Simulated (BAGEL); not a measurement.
# H2O (water) at NEVPT2(8,6)/aug-cc-pVTZ (density fitting with cc-pvqz-jkfit)

What is the vertical singlet–triplet gap of H2O (water) at NEVPT2(8,6)/aug-cc-pVTZ (density fitting with cc-pvqz-jkfit)? 

Program for the calculation: BAGEL 1.2.2.

6 further runs of the same task are left out: 2 that didn't finish, 4 set aside as unsound or not needed.

**1. The structure to begin with**

H2O has 3 atoms, charge 0, and is taken as a singlet. As SMILES, `O`. Geometry: relaxed at PBE0-D4/def2-TZVP.

Bond lengths: O1–H2 0.960 Å, O1–H3 0.960 Å. Angles: H2–O1–H3 105.1°.

**2. The energy at NEVPT2(8,6)/aug-cc-pVTZ (density fitting with cc-pvqz-jkfit)**

Input file nevpt2.json:

```json
{ "bagel" : [

{
  "title" : "molecule",
  "basis" : "aug-cc-pvtz.json",
  "df_basis" : "cc-pvqz-jkfit",
  "angstrom" : true,
  "geometry" : [
    { "atom" : "O", "xyz" : [      -0.302700,       0.200200,      -0.140600 ] },
    { "atom" : "H", "xyz" : [       0.466500,       0.548400,       0.315300 ] },
    { "atom" : "H", "xyz" : [      -0.163800,      -0.748600,      -0.174700 ] }
  ]
},

{ "title" : "hf" },

{ "title" : "nevpt2", "nstate" : 1, "nact" : 6, "nclosed" : 1, "maxiter" : 200, "natocc" : true, "ncore" : 1 }

]}
```

The basis set aug-cc-pVTZ is read from a file made from the Basis Set Exchange's data (not shown).

Started as:

```bash
$ BAGEL_NUM_THREADS=1 BAGEL nevpt2.json > nevpt2.out
```

The program printed:

```text
* using 1 threads per process

  ===============================================================
  ===============================================================

  *** Geometry ***

  { "atom" : "O", "xyz" : [     -0.572020,      0.378323,     -0.265695 ] },
  { "atom" : "H", "xyz" : [      0.881557,      1.036326,      0.595831 ] },
  { "atom" : "H", "xyz" : [     -0.309537,     -1.414649,     -0.330135 ] },

  Number of auxiliary basis functions:      208

  Since a DF basis is specified, we compute 2- and 3-index integrals:
    o Being stored without compression. Storage requirement is 0.014 GB

  Number of basis functions:       92
  Number of electrons      :       10

    * METHOD: MOLECULE                             0.05

  *** RHF ***

  === Nuclear Repulsion ===
     9.1713007545

      * DIIS with orbital gradients will be used.

  === RHF iteration (aug-cc-pvtz.json) ===
      0        -75.87852239          0.03200887           0.01
      1        -75.97698185          0.02333638           0.01
      2        -76.05996540          0.00139479           0.01
      3        -76.06044940          0.00031653           0.01
      4        -76.06047408          0.00005510           0.01
      5        -76.06047526          0.00001124           0.01
      6        -76.06047530          0.00000172           0.01
      7        -76.06047530          0.00000030           0.01
      8        -76.06047530          0.00000009           0.01
      9        -76.06047530          0.00000002           0.01
     10        -76.06047530          0.00000000           0.02
    * SCF iteration converged.

    * Permanent dipole moment:
           (   -0.604535,     0.399836,    -0.280797) a.u.

    * METHOD: HF                                   0.15

    * freezing 1 orbital
  ---------------------------
      CASSCF calculation
  ---------------------------

    * nstate   :      1
    * nclosed  :      1
    * nact     :      6
    * nvirt    :     85
  === CASSCF iteration (aug-cc-pvtz.json) ===

    * Using the second-order algorithm

      0  0       -76.06050778     2.44e-05      0.01

      1  0       -76.06161010     5.91e-04      0.05

      2  0       -76.08860937     3.01e-03      0.08

      3  0       -76.11184476     1.32e-03      0.09

      4  0       -76.11375196     7.94e-04      0.09

      5  0       -76.11386723     4.46e-04      0.10

      6  0       -76.11388593     2.21e-04      0.11

      7  0       -76.11389001     1.07e-04      0.10

      8  0       -76.11389103     5.16e-05      0.10

      9  0       -76.11389131     2.53e-05      0.10

     10  0       -76.11389138     1.27e-05      0.11

     11  0       -76.11389141     6.43e-06      0.10

     12  0       -76.11389141     3.32e-06      0.10

     13  0       -76.11389142     1.74e-06      0.11

     14  0       -76.11389142     9.17e-07      0.10

     15  0       -76.11389142     4.88e-07      0.10

     16  0       -76.11389142     2.62e-07      0.10

     17  0       -76.11389142     1.41e-07      0.09

     18  0       -76.11389142     7.62e-08      0.09

     19  0       -76.11389142     4.13e-08      0.09

     20  0       -76.11389142     2.24e-08      0.08

     21  0       -76.11389142     1.22e-08      0.08

     22  0       -76.11389142     6.62e-09      0.07

    * Second-order optimization converged. *

     guess   0:   closed 1111..               open ......

  === FCI iteration ===

      0  0       -76.05977895     2.46e-02      0.00
      1  0       -76.11185911     5.12e-03      0.00
      2  0       -76.11384041     8.01e-04      0.00
      3  0       -76.11389020     1.20e-04      0.00
      4  0       -76.11389135     2.69e-05      0.00
      5  0       -76.11389141     6.55e-06      0.00
      6  0       -76.11389142     1.02e-06      0.00
      7  0       -76.11389142     2.01e-07      0.00
      8  0       -76.11389142     4.03e-08      0.00
      9  0       -76.11389142     6.96e-09      0.00
     10  0       -76.11389142     9.79e-10      0.00
     11  0       -76.11389142     1.02e-10      0.00
     12  0 *     -76.11389142     1.07e-11      0.00

     * ci vector, state   0, <S^2> = -0.0000
       2222..     0.9889358099
       222.2.    -0.0738004590
       22.2.2    -0.0720415910
       22abab    -0.0558995438
       22baba    -0.0558995438

  === DF-NEVPT2 calculation ===

    * 3-index integral transformation done
    * assembly done

      NEVPT2 correlation energy:   -0.1940969437      0.04

          (+0)      0.0000000000
          (+0)'     0.0000000000
          (+1)      0.0000000000
          (+1)'     0.0000000000
          (+2)      0.0000000000
          (-1)      0.0000000000
          (-1)'    -0.0646250238
          (-2)     -0.1294719199

      NEVPT2 total energy:        -76.3079883601

    * METHOD: NEVPT2                               2.36

  ===============================================================
```

Wall time 2.7 s (1 thread of Arm Neoverse V1, shared host); peak memory 0.095 GiB.

**3. The triplet**

Input file calc.json:

```json
{ "bagel" : [

{
  "title" : "molecule",
  "basis" : "aug-cc-pvtz.json",
  "df_basis" : "cc-pvqz-jkfit",
  "angstrom" : "true",
  "geometry" : [
    { "atom" : "O", "xyz" : [      -0.302700,       0.200200,      -0.140600 ] },
    { "atom" : "H", "xyz" : [       0.466500,       0.548400,       0.315300 ] },
    { "atom" : "H", "xyz" : [      -0.163800,      -0.748600,      -0.174700 ] }
  ]
},

{ "title" : "hf" },

{ "title" : "casscf", "nstate" : 1, "nact" : 6, "nclosed" : 1, "nspin" : 2, "maxiter" : 200, "natocc" : "true" },

{ "title" : "nevpt2", "nstate" : 1, "nact" : 6, "nclosed" : 1, "nspin" : 2, "maxiter" : 200, "natocc" : "true", "ncore" : 1 }

]}
```

The basis set aug-cc-pVTZ is read from a file made from the Basis Set Exchange's data (not shown).

Started as:

```bash
$ BAGEL_NUM_THREADS=1 BAGEL calc.json > calc.out
```

The program printed:

```text
* using 1 threads per process

  ===============================================================
  ===============================================================

  *** Geometry ***

  { "atom" : "O", "xyz" : [     -0.572020,      0.378323,     -0.265695 ] },
  { "atom" : "H", "xyz" : [      0.881557,      1.036326,      0.595831 ] },
  { "atom" : "H", "xyz" : [     -0.309537,     -1.414649,     -0.330135 ] },

  Number of auxiliary basis functions:      208

  Since a DF basis is specified, we compute 2- and 3-index integrals:
    o Being stored without compression. Storage requirement is 0.014 GB

  Number of basis functions:       92
  Number of electrons      :       10

    * METHOD: MOLECULE                             0.05

  *** RHF ***

  === Nuclear Repulsion ===
     9.1713007545

      * DIIS with orbital gradients will be used.

  === RHF iteration (aug-cc-pvtz.json) ===
      0        -75.87852239          0.03200887           0.01
      1        -75.97698185          0.02333638           0.01
      2        -76.05996540          0.00139479           0.01
      3        -76.06044940          0.00031653           0.01
      4        -76.06047408          0.00005510           0.01
      5        -76.06047526          0.00001124           0.01
      6        -76.06047530          0.00000172           0.01
      7        -76.06047530          0.00000030           0.01
      8        -76.06047530          0.00000009           0.01
      9        -76.06047530          0.00000002           0.01
     10        -76.06047530          0.00000000           0.01
    * SCF iteration converged.

    * Permanent dipole moment:
           (   -0.604535,     0.399836,    -0.280797) a.u.

    * METHOD: HF                                   0.13

  ---------------------------
      CASSCF calculation
  ---------------------------

    * nstate   :      1
    * nclosed  :      1
    * nact     :      6
    * nvirt    :     85
  === CASSCF iteration (aug-cc-pvtz.json) ===

    * Using the second-order algorithm

      0  0       -75.69312259     5.14e-02      0.01

      1  0       -75.83192091     4.15e-03      0.08

      2  0       -75.83602884     1.99e-04      0.08

      3  0       -75.84910034     2.11e-03      0.07

      4  0       -75.85400334     3.21e-04      0.08

      5  0       -75.85407615     1.22e-04      0.08

      6  0       -75.85408226     4.25e-05      0.09

      7  0       -75.85408279     1.43e-05      0.09

      8  0       -75.85408286     6.06e-06      0.09

      9  0       -75.85408295     6.39e-06      0.09

     10  0       -75.85408314     9.61e-06      0.09

     11  0       -75.85408359     1.48e-05      0.09

     12  0       -75.85408466     2.28e-05      0.09

     13  0       -75.85408720     3.51e-05      0.09

     14  0       -75.85409324     5.40e-05      0.09

     15  0       -75.85410750     8.30e-05      0.09

     16  0       -75.85414087     1.27e-04      0.09

     17  0       -75.85421721     1.91e-04      0.09

     18  0       -75.85438322     2.79e-04      0.09

     19  0       -75.85470728     3.83e-04      0.09

     20  0       -75.85522348     4.71e-04      0.09

     21  0       -75.85582394     4.98e-04      0.09

     22  0       -75.85630479     4.48e-04      0.09

     23  0       -75.85658040     3.54e-04      0.10

     24  0       -75.85670560     2.56e-04      0.10

     25  0       -75.85675545     1.77e-04      0.10

     26  0       -75.85677410     1.19e-04      0.10

     27  0       -75.85678093     8.00e-05      0.10

     28  0       -75.85678344     5.36e-05      0.10

     29  0       -75.85678438     3.60e-05      0.10

     30  0       -75.85678474     2.43e-05      0.10

     31  0       -75.85678488     1.65e-05      0.10

     32  0       -75.85678494     1.12e-05      0.10

     33  0       -75.85678496     7.62e-06      0.10

     34  0       -75.85678497     5.21e-06      0.10

     35  0       -75.85678498     3.57e-06      0.10

     36  0       -75.85678498     2.44e-06      0.11

     37  0       -75.85678498     1.68e-06      0.11

     38  0       -75.85678498     1.15e-06      0.11

     39  0       -75.85678498     7.91e-07      0.10

     40  0       -75.85678498     5.44e-07      0.10

     41  0       -75.85678498     3.74e-07      0.09

     42  0       -75.85678498     2.57e-07      0.09

     43  0       -75.85678498     1.77e-07      0.09

     44  0       -75.85678498     1.22e-07      0.09

     45  0       -75.85678498     8.37e-08      0.09

     46  0       -75.85678498     5.76e-08      0.09

     47  0       -75.85678498     3.97e-08      0.09

     48  0       -75.85678498     2.73e-08      0.08

     49  0       -75.85678498     1.88e-08      0.09

     50  0       -75.85678498     1.29e-08      0.08

     51  0       -75.85678498     8.91e-09      0.08

    * Second-order optimization converged. *

     guess   0:   closed 111...               open ...11.

  === FCI iteration ===

      0  0       -75.83526207     2.08e-02      0.00
      1  0       -75.85626522     3.19e-03      0.00
      2  0       -75.85676635     5.54e-04      0.00
      3  0       -75.85678448     8.39e-05      0.00
      4  0       -75.85678497     1.39e-05      0.00
      5  0       -75.85678498     4.08e-06      0.00
      6  0       -75.85678498     9.77e-07      0.00
      7  0       -75.85678498     1.20e-07      0.00
      8  0       -75.85678498     2.74e-08      0.00
      9  0       -75.85678498     3.65e-09      0.00
     10  0       -75.85678498     4.20e-10      0.00
     11  0 *     -75.85678498     4.63e-11      0.00

     * ci vector, state   0, <S^2> = 2.0000
       222aa.    -0.9953286303
       22.aa2     0.0813118515

    * METHOD: CASSCF                               4.73

    * freezing 1 orbital

  === DF-NEVPT2 calculation ===

    * 3-index integral transformation done
    * assembly done

      NEVPT2 correlation energy:   -0.1822285974      0.04

          (+0)      0.0000000000
          (+0)'     0.0000000000
          (+1)      0.0000000000
          (+1)'     0.0000000000
          (+2)      0.0000000000
          (-1)      0.0000000000
          (-1)'    -0.0579818205
          (-2)     -0.1242467769

      NEVPT2 total energy:        -76.0390135802

    * METHOD: NEVPT2                               0.29

  ===============================================================
```

Run time: 5.4 s. Hardware: 1 thread of Arm Neoverse V1, shared host; peak memory 0.096 GiB.

**4. What came out**

Level: NEVPT2(8,6)/aug-cc-pVTZ (density fitting with cc-pvqz-jkfit), 1 core orbital frozen.

| quantity | value |
| --- | --- |
| singlet: total energy | -76.30799 Eh |
| triplet: total energy | -76.03901 Eh |
| vertical energy of the triplet above the singlet | 7.319 eV |

**Reading.** At this shape the triplet lies 7.32 eV (169 kcal/mol) above the singlet.
